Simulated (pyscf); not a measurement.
**Atom transfer: HO–Ti(OH)(F)–F + H atom (H•) → [HO–Ti(OH)–F]• + hydrogen fluoride (HF)**

Gas phase, doublet surface, charge 0. Bonds broken: Ti2–F4. Bonds formed: F4–H8. PySCF, gas phase, ωB97X-D3(BJ)/def2-SVP geometries.

Transition state (Å):

```xyz
8

O     -0.4465     1.6219     0.7120
Ti    -0.9829     0.2050    -0.2088
O      0.1794    -1.1230    -0.2287
F     -1.5119     0.6871    -1.9382
F     -2.5950    -0.3174     0.2763
H      0.3344     1.9147     1.1904
H      0.2932    -2.0772    -0.2447
H     -2.7087     0.6002    -2.3843
```

One imaginary mode, 2412i cm⁻¹; descent along it reached the two sides named, in the forms told below.

```json
[
 {"bond": "Ti2–F4", "change": "breaks", "reactant side (Å)": "1.749", "saddle": "1.872", "product side": "2.111"},
 {"bond": "F4–H8", "change": "forms", "reactant side (Å)": "3.2", "saddle": "1.280", "product side": "1.049"}
]
```

Electronic energies relative to the separated reactants (kcal/mol):

| level | barrier | reaction energy | reverse barrier |
|---|---|---|---|
| ωB97X-D3(BJ)/def2-TZVP | 24.3 | -6.3 | 30.5 |
| PBE/def2-TZVP | 13.4 | +3.7 | 9.7 |
| r²SCAN/def2-TZVP | 14.5 | +2.8 | 11.7 |
| B3LYP-D3(BJ)/def2-TZVP | 14.9 | -5.7 | 20.5 |
| PBE0-D3(BJ)/def2-TZVP | 18.3 | -4.6 | 22.9 |
| M06-2X/def2-TZVP | 21.0 | -15.2 | 36.2 |
| ωB97M-D3(BJ)/def2-TZVP | 21.8 | -9.1 | 30.9 |
| HF/def2-TZVP | 40.0 | -24.7 | 64.7 |

With ωB97M-D3(BJ)/def2-TZVP energies and thermal terms (ideal gas, 1 atm, RRHO with modes under 100 cm⁻¹ raised to 100, one conformer, R ln 2 for rigid chiral ones), in kcal/mol:

```tsv
T (K)	ΔH‡	ΔG‡	ΔH	ΔG
298	21.7	28.8	-5.1	-7.9
600	21.3	36.3	-6.0	-10.3
900	20.9	43.9	-7.0	-12.3
1200	20.6	51.6	-8.0	-13.9
```

On the product side the descent ends in an adduct with a F–Ti contact, 11.7 kcal/mol under the separated species and 42.3 kcal/mol under the saddle at ωB97X-D3(BJ)/def2-TZVP. What is counted as broken (F–Ti) persists as a longer contact in the product adduct; parting that adduct is a step of its own. One saddle was located; it need not be the lowest between these sides. The Ti–F–H angle at the transferred F is 125°: a bent saddle. Open-shell species with a d-block atom are single-reference here; other states, and whether the spin sits on metal or ligand, were not checked.
